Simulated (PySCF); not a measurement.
Predicted microwave data (PBE0/def2-SVPD in PySCF (dipole) on a GFN2-xTB geometry, gas phase) for one isomer of C5H7F:

* Rotational constants: A = 9396, B = 2348, C = 2113 MHz
* Dipole components: |μa| = 1.72 D, |μb| = 0.21 D, |μc| = 0.37 D
* Inertial defect: -29.85 u·Å²
* κ: -0.94

**Question.** Which structure is it? (One computed conformer of each.)
A. `[CH3:1][C@H:2]([F:3])[C:4]1=[CH:5][CH2:6]1` with C1–C2–C4–C5 -8°
B. `[CH2:1]=[CH:2][CH2:3]/[CH:4]=[CH:5]/[F:6]` with C1–C2–C3–C4 117°, C2–C3–C4–C5 -116°
C. `C/C=C1\C[C@H]1F`
D. `C[C@H]1C=C(F)C1`
E. `[CH2:1]=[CH:2]/[CH:3]=[C:4](\[CH3:5])[F:6]` with C1–C2–C3–C4 180°

**Answer.** D. It is C[C@H]1C=C(F)C1, a near-prolate asymmetric top. The candidates at the same level (rigid rotor, commonest isotopes):

| SMILES | A (MHz) | B (MHz) | C (MHz) | μa (D) | μb (D) | μc (D) | Δ (u·Å²) | point group | rotor |
| --- | --- | --- | --- | --- | --- | --- | --- | --- | --- |
| C=C/C=C(\C)F | 8342 | 1945 | 1593 | 0.49 | 1.47 | 0.00 | -3.12 | Cs | asymmetric top |
| C=CC/C=C/F | 10740 | 1472 | 1411 | 1.43 | 0.51 | 0.58 | -32.28 | C1 | near-prolate asymmetric top |
| C[C@H]1C=C(F)C1 | 9396 | 2348 | 2113 | 1.72 | 0.21 | 0.37 | -29.85 | – | near-prolate asymmetric top |
| C[C@H](F)C1=CC1 | 6521 | 2646 | 2034 | 0.33 | 1.99 | 0.73 | -20.01 | C1 | asymmetric top |
| C/C=C1\C[C@H]1F | 9028 | 1995 | 1781 | 1.72 | 0.98 | 0.78 | -25.63 | C1 | near-prolate asymmetric top |

`C[C@H](F)C1=CC1` has A 31 % too low; `C/C=C1\C[C@H]1F` has C 16 % too low; `C=CC/C=C/F` has B 37 % too low; `C=C/C=C(\C)F` has C 25 % too low. No structure here is proved a minimum.

Run times: 5 timed runs behind this (TDDFT PBE0/def2-SVPD; inputs of 13 atoms) took 19 to 48 s of wall time each (median 32 s), on one thread of various AMD EPYC and Arm Neoverse processors (where recorded). Some hosts were shared, so the times are rough.
